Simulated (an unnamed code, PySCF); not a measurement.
Wanted: the gas-phase enthalpy of formation of Oc1ccco1 at 298 K. Reaction (SMILES): Oc1ccco1 + 5 C (CH4) + O (H2O) → 2 C=C (C2H4) [ethene] + CC (C2H6) + 3 CO (CH4O); bond separation energy.

Structures are relaxed separately at B3LYP-D3(BJ)/def2-TZVP in the unnamed code, one conformer each, not searched for the lowest. Correlated levels leave the core frozen unless marked. UHF or UKS for open shells. No spin-orbit coupling. No relativistic terms. CBS marks a two-point X^-3 extrapolation of the correlation energy; Hartree-Fock from the larger set. The bracket is a focal-point correction in the basis named. Thermal terms are rigid-rotor harmonic-oscillator values from B3LYP-D3(BJ) frequencies (PySCF) at 298.15 K and 1 atm. 1 Eh = 627.5095 kcal/mol. PBE is always shown; the other two functionals were drawn at random. The atomisation route leaves out scalar relativity and anharmonic zero-point terms, the atoms' spin-orbit terms, and in the frozen-core level the core correlation. Atomic data: G2/97 table in ASE.

Tabulated enthalpies of formation of the partners: C (CH4) -17.8 kcal/mol, ATcT 1.112; C=C (C2H4) 12.6 kcal/mol, ATcT 1.112; CC (C2H6) -20.0 kcal/mol, ATcT 1.112; CO (CH4O) -48.0 kcal/mol, ATcT 1.112; O (H2O) -57.8 kcal/mol, ATcT 1.112.

```csv
level,computed ΔH of the reaction (kcal/mol),ΔHf by atomisation and measured atoms (kcal/mol)
PBE/def2-TZVPD (unnamed code),61.6,-93.7
PBE0-D4/def2-TZVPD (unnamed code + dftd4),60.7,-64.0
wB97M-V/def2-TZVPD (unnamed code),57.8,-52.5
"RI-MP2/CBS(cc-pVTZ,cc-pVQZ)+[CCSD(T)-MP2]/cc-pVTZ (unnamed code)",56.1,-47.3
```

Question: Derive ΔHf from the reaction at each level, and compare how far the levels part by the two routes.

Answer: 
The partners sum to 8.0 kcal/mol (products minus other reactants), so ΔHf = (8.0 - ΔH):
- PBE/def2-TZVPD: -53.6
- PBE0-D4/def2-TZVPD: -52.7
- wB97M-V/def2-TZVPD: -49.8
- RI-MP2/CBS(cc-pVTZ,cc-pVQZ)+[CCSD(T)-MP2]/cc-pVTZ: -48.1
All levels span 5.5 kcal/mol by the reaction and 46.4 by atomisation; without PBE they span 4.6 and 16.7. The target has no sound value in the tables used.
